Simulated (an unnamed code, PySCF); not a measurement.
Wanted: the gas-phase enthalpy of formation of CCC[SiH2]CC at 298 K. Reaction (SMILES): CCC[SiH2]CC [ethyl(propyl)silane] + 3 C (CH4) + [SiH4] (SiH4) → 3 CC (C2H6) + 2 C[SiH3] [methylsilane]; bond separation energy.

Structures are relaxed separately at B3LYP-D3(BJ)/def2-TZVP in the unnamed code, one conformer each, not searched for the lowest. Correlated levels leave the core frozen unless marked. UHF or UKS for open shells. No spin-orbit coupling. No relativistic terms. CBS(X,Y): correlation extrapolated as X^-3; Hartree-Fock from the larger set. [CCSD(T)-MP2]/basis is that difference in the basis named. Thermal terms are rigid-rotor harmonic-oscillator values from B3LYP-D3(BJ) frequencies (unnamed code or PySCF) at 298.15 K and 1 atm. 1 Eh = 627.5095 kcal/mol. PBE is always shown; the other two functionals were drawn at random. The atomisation route leaves out scalar relativity and anharmonic zero-point terms, the atoms' spin-orbit terms, and in the frozen-core level the core correlation. Atomic data: G2/97 table in ASE, which holds older values for B and Si.

Tabulated enthalpies of formation of the partners: C (CH4) -17.8 kcal/mol, ATcT 1.112; CC (C2H6) -20.0 kcal/mol, ATcT 1.112; C[SiH3] -7.0 kcal/mol, G2/97 table; [SiH4] (SiH4) 8.2 kcal/mol, G2/97 table. G2/97 and CRC values are older and not checked against later work.

| level | computed ΔH of the reaction (kcal/mol) | ΔHf by atomisation and measured atoms (kcal/mol) |
|---|---|---|
| PBE/def2-TZVPD (unnamed code) | 0.0 | -38.0 |
| r2SCAN-D4/def2-TZVPD (unnamed code + dftd4) | 2.5 | -30.6 |
| B3LYP-D3(BJ)/def2-TZVPD (unnamed code + dftd3) | 2.6 | -32.4 |
| RI-MP2/CBS(cc-pV(T+d)Z,cc-pV(Q+d)Z)+[CCSD(T)-MP2]/cc-pV(T+d)Z (unnamed code) | 3.0 | -31.7 |

Q: Derive ΔHf from the reaction at each level, and compare how far the levels part by the two routes.

A: 
The partners sum to -28.8 kcal/mol (products minus other reactants), so ΔHf = (-28.8 - ΔH):
- PBE/def2-TZVPD: -28.8
- r2SCAN-D4/def2-TZVPD: -31.3
- B3LYP-D3(BJ)/def2-TZVPD: -31.4
- RI-MP2/CBS(cc-pV(T+d)Z,cc-pV(Q+d)Z)+[CCSD(T)-MP2]/cc-pV(T+d)Z: -31.8
All levels span 3.0 kcal/mol by the reaction and 7.4 by atomisation; without PBE they span 0.5 and 1.8. The target has no sound value in the tables used.
